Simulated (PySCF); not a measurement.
H2N, charge -1, singlet, geometry from GFN2-xTB (in this run its highest filled SCF level lies above zero, so its values depend strongly on the basis, on diffuse functions most of all). Base run: TPSS/pcseg-1 in PySCF.

The PySCF input:
```python
from pyscf import gto, scf, dft

mol = gto.Mole()
mol.atom = '''
    N    -0.001861    0.105267    0.105249
    H     0.817030   -0.336324   -0.386155
    H    -0.804005   -0.400542   -0.350586
'''
mol.basis = 'pcseg-1'
mol.charge = -1
mol.spin = 0
mol.verbose = 4
mol.build()

mf = dft.RKS(mol)
mf.xc = 'tpss'
mf.kernel()
mf.analyze()
```

Each row names what was changed in the base input (with any setting that the change needs).

```json
[
 {"change": "base", "ΔE vs base (eV)": "0.00", "<S^2>": "0.000", "SCF cycles": "8"},
 {"change": "charge = 0; multiplicity = 2; reference = restricted open-shell", "ΔE vs base (eV)": "-0.53", "<S^2>": "0.750", "SCF cycles": "7"},
 {"change": "charge = -1; multiplicity = 5; reference = restricted open-shell", "ΔE vs base (eV)": "___", "<S^2>": "6.000", "SCF cycles": "8"},
 {"change": "charge = 0; multiplicity = 2", "ΔE vs base (eV)": "___", "<S^2>": "___", "SCF cycles": "8"},
 {"change": "charge = -2; multiplicity = 2", "ΔE vs base (eV)": "10.71", "<S^2>": "0.752", "SCF cycles": "9"},
 {"change": "charge = 1; multiplicity = 1", "ΔE vs base (eV)": "12.09", "<S^2>": "0.000", "SCF cycles": "7"},
 {"change": "charge = -1; multiplicity = 3; reference = restricted open-shell", "ΔE vs base (eV)": "2.83", "<S^2>": "2.000", "SCF cycles": "7"},
 {"change": "reference = unrestricted", "ΔE vs base (eV)": "0.00", "<S^2>": "0.000", "SCF cycles": "8"},
 {"change": "charge = -1; multiplicity = 5", "ΔE vs base (eV)": "10.36", "<S^2>": "6.004", "SCF cycles": "8"},
 {"change": "charge = -2; multiplicity = 2; reference = restricted open-shell", "ΔE vs base (eV)": "10.72", "<S^2>": "0.750", "SCF cycles": "9"},
 {"change": "charge = 0; multiplicity = 4", "ΔE vs base (eV)": "7.05", "<S^2>": "3.753", "SCF cycles": "8"},
 {"change": "charge = -1; multiplicity = 3", "ΔE vs base (eV)": "2.78", "<S^2>": "2.003", "SCF cycles": "8"}
]
```

### Question
Fill in the missing entries.

### Answer

- charge = -1; multiplicity = 5; reference = restricted open-shell, ΔE vs base (eV): 10.44
- charge = 0; multiplicity = 2, ΔE vs base (eV): -0.58
- charge = 0; multiplicity = 2, <S^2>: 0.753

Open shells are given as the SCF converged; they aren't shown to be the lowest states, and a large step between rows can be another state.

All states are at the same geometry, so the differences are vertical. Another spin state of an ion may lie lower. Anions depend strongly on diffuse functions, and one that lies above the neutral species isn't bound at this level. A row whose <S^2> is well above S(S+1) is a mixture of spin states.
